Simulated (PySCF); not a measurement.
# quartet CH3O at 6 levels

We compute a comparison of 6 runs (UB2PLYP/STO-3G, UM06-2X/STO-3G, UPBE/STO-3G, UPBE0/STO-3G, NEVPT2(5,5)/STO-3G, UCCSD(T)/STO-3G) of quartet CH3O. Input form: a Python script.

The results are computed with PySCF 2.14.0.

8 further runs of the same task are left out: 8 set aside as unsound or not needed.

**1. Starting point**

CH3O has 5 atoms, charge 0, and is taken as a quartet. As SMILES of the parent species, `[CH2]O`. The shape is that of a PBE0-D4/def2-TZVP optimisation. This is one conformer, not always the lowest. That shape belongs to the parent species and isn't relaxed for this state.

Bond lengths: C1–O2 1.357 Å, C1–H3 1.080 Å, C1–H4 1.084 Å, O2–H5 0.960 Å. Angles: C1–O2–H5 109.6°, O2–C1–H3 113.9°, O2–C1–H4 119.2°, H3–C1–H4 121.2°.

**2. The energy at UB2PLYP/STO-3G (run 1)**

File calc.py:

```python
from pyscf import gto, dft, mp

system = gto.M(
    atom='''
C   -0.327200  -0.313600   0.020200
O    0.269400   0.900700   0.120200
H   -1.375200  -0.266500  -0.236200
H    0.274300  -1.179600  -0.230000
H    1.208500   0.785300   0.284400
''',
    verbose=3,
    spin=3,
    max_memory=1860,
    basis='sto-3g',
)

mf = dft.UKS(system)
mf.xc = '0.53*HF + 0.47*B88, 0.73*LYP'
mf.grids.level = 5
mf.conv_tol = 1e-10
mf.kernel()
if not mf.converged:
    mf = mf.newton().run(mf.mo_coeff, mf.mo_occ)

pt = mp.MP2(mf, frozen=2).run()
e_final = mf.e_tot + 0.27 * pt.e_corr
print('PT2 part  %.8f' % (0.27 * pt.e_corr))
print('Final energy', e_final)
```

On the command line:

```sh
$ OMP_NUM_THREADS=1 python calc.py
```

What it wrote:

```text
WARN: HOMO 0.327178104210405 >= LUMO -0.364240616211574

WARN: HOMO 0.299989873219322 >= LUMO 0.00226041294321278

WARN: HOMO 0.20577716998335 >= LUMO -0.0725265561257407

WARN: HOMO 0.166874963183245 >= LUMO -0.0462662795733132

WARN: HOMO 0.162829327742083 >= LUMO -0.0182599261324025

WARN: HOMO 0.164491422578446 >= LUMO -0.0192852639262612

WARN: HOMO 0.161581254939255 >= LUMO -0.0080998486103494

WARN: HOMO 0.15577108026351 >= LUMO 0.0232800007523101

WARN: HOMO 0.15739452733433 >= LUMO -0.0112747903008732

WARN: HOMO 0.155976766238175 >= LUMO 0.00548952151031212

WARN: HOMO 0.156454652025863 >= LUMO -0.00239467978368146

WARN: HOMO 0.156618482611079 >= LUMO -0.00659992855055758

WARN: HOMO 0.156640510713728 >= LUMO -0.00614879273665381

WARN: HOMO 0.156658771592291 >= LUMO -0.00620451656679633

WARN: HOMO 0.156657029496525 >= LUMO -0.00620659750495789

WARN: HOMO 0.15665937876078 >= LUMO -0.0062543237276016

WARN: HOMO 0.156659624800991 >= LUMO -0.00625338577989432

WARN: HOMO 0.156659599327533 >= LUMO -0.00625342655572469

converged SCF energy = -112.87006941642  <S^2> = 3.758515  2S+1 = 4.0042552
E(UMP2) = -112.935322263927  E_corr = -0.065252847506607
E(SCS-UMP2) = -112.94337429695  E_corr = -0.0733048805294051
PT2 part  -0.01761827
Final energy -112.88768768524689
```

Run time: 4.5 s. Hardware: 1 thread of Arm Neoverse V1, shared host; peak memory 0.18 GiB.

**3. A single-point energy at UM06-2X/STO-3G (run 2)**

File calc.py:

```python
from pyscf import gto, dft

system = gto.M(
    atom='''
C     -0.618318    -0.592618     0.038172
O      0.509092     1.702076     0.227145
H     -2.598751    -0.503612    -0.446353
H      0.518352    -2.229121    -0.434637
H      2.283734     1.484002     0.537438
''',
    spin=3,
    max_memory=1860,
    unit='bohr',
    basis='sto-3g',
    verbose=3,
)

mf = dft.UKS(system, xc='m06-2x')
mf.grids.level = 5
mf.conv_tol = 1e-10
mf.kernel()
if not mf.converged:
    mf = mf.newton().run(mf.mo_coeff, mf.mo_occ)

energy = mf.e_tot
print('E = %.10f Eh' % energy)
```

On the command line:

```sh
$ OMP_NUM_THREADS=1 python calc.py
```

What it wrote:

```text
WARN: HOMO 0.302652158554738 >= LUMO -0.363866512852144

WARN: HOMO 0.305965882856392 >= LUMO -0.0139500297824995

WARN: HOMO 0.216049988114591 >= LUMO -0.0992268527240007

WARN: HOMO 0.179068381996645 >= LUMO -0.0909441781338544

WARN: HOMO 0.171759168978537 >= LUMO -0.0657812052152681

WARN: HOMO 0.170513303681774 >= LUMO -0.0565625874442718

WARN: HOMO 0.171410351918642 >= LUMO -0.0549805764556314

WARN: HOMO 0.161552267266285 >= LUMO 0.00812633140042796

WARN: HOMO 0.160643712700084 >= LUMO -0.00302801563485555

WARN: HOMO 0.162184390926416 >= LUMO -0.0183909577599297

WARN: HOMO 0.1630992358647 >= LUMO -0.0336599140937146

WARN: HOMO 0.16316836229501 >= LUMO -0.0342946248322169

WARN: HOMO 0.163446448805351 >= LUMO -0.0395367215142582

WARN: HOMO 0.163348203496045 >= LUMO -0.0368233895962661

WARN: HOMO 0.163376144976623 >= LUMO -0.0374816075409959

WARN: HOMO 0.163376129321973 >= LUMO -0.0374539534700999

WARN: HOMO 0.163375849911004 >= LUMO -0.0374643265572279

WARN: HOMO 0.163375934931516 >= LUMO -0.0374647430070084

WARN: HOMO 0.163375869781416 >= LUMO -0.0374648621591873

converged SCF energy = -113.041337789156  <S^2> = 3.7560303  2S+1 = 4.003014
E = -113.0413377892 Eh
```

Wall time 7.2 s (1 thread of Arm Neoverse V1, shared host); peak memory 0.19 GiB.

Runs 3 to 5 aren't shown in full; the table further down has their settings and results.

**4. A single-point energy at UCCSD(T)/STO-3G (run 6)**

File run.py:

```python
from pyscf import gto, scf, cc

system = gto.M(
    atom='''
C     -0.327200    -0.313600     0.020200
O      0.269400     0.900700     0.120200
H     -1.375200    -0.266500    -0.236200
H      0.274300    -1.179600    -0.230000
H      1.208500     0.785300     0.284400
''',
    charge=0,
    basis='sto-3g',
    max_memory=1860,
    verbose=3,
    spin=3,
)

mf = scf.UHF(system)
mf.conv_tol = 1e-10
mf.kernel()
if not mf.converged:
    mf = mf.newton().run(mf.mo_coeff, mf.mo_occ)

mycc = cc.CCSD(mf, frozen=2)
mycc.kernel()
e_t = mycc.ccsd_t()
e_final = mycc.e_tot + e_t
print(f'total energy: {e_final:.8f} hartree')
```

On the command line:

```sh
$ OMP_NUM_THREADS=1 python run.py
```

What it wrote:

```text
WARN: HOMO 0.431475045322887 >= LUMO -0.374446790105077

WARN: HOMO 0.223461190939329 >= LUMO 0.0537175271685515

WARN: HOMO 0.120814316723454 >= LUMO 0.0370428957353418

converged SCF energy = -112.48999450473  <S^2> = 3.7695135  2S+1 = 4.0097449
E(UCCSD) = -112.5657193421243  E_corr = -0.07572483739401424
UCCSD(T) correction = -0.000563071936884205
total energy: -112.56628241 hartree
```

Run time: 0.84 s. Hardware: 1 thread of Arm Neoverse V1, shared host; peak memory 0.1 GiB.

**5. Overview of the runs**

```csv
run,level,frozen core orbitals,integration grid,energy (Eh),dipole moment (D) of the reference,⟨S²⟩,wall time
1,UB2PLYP/STO-3G,2,5,-112.887688,0.41,3.759,4.5 s
2,UM06-2X/STO-3G,–,5,-113.041338,0.19,3.756,7.2 s
3,UPBE/STO-3G,–,5,-112.921030,0.24,3.753,3.6 s
4,UPBE0/STO-3G,–,5,-112.948172,0.26,3.755,4.2 s
5,"NEVPT2(5,5)/STO-3G",–,–,-112.546191,0.93,–,1.2 s
6,UCCSD(T)/STO-3G,2,–,-112.566282,0.77,3.770,0.84 s
```

**6. Results**

| quantity | value |
| --- | --- |
| run 6: total energy | -112.56628 Eh |
| run 6: dipole moment (Hartree–Fock density) | 0.77 D |
| run 6: correlation energy (2 core orbitals frozen) | -76.3 mEh |
| run 6: (T) correction | -0.56 mEh |
| run 6: ⟨S²⟩ of the reference determinant | 3.770 |
| run 6: T1 diagnostic | 0.017 |

In words: Over runs 1, 2, 3, 4 the dipole moment (its size) runs from 0.19 D (UM06-2X/STO-3G) to 0.41 D (UB2PLYP/STO-3G). A double hybrid's value is that of its SCF part. Totals of different functionals can't be ranked against each other. In runs 1, 2, 3, 4, 5, 6 the basis is minimal, so the values are rough. All runs together took 22 s, the longest 7.2 s.
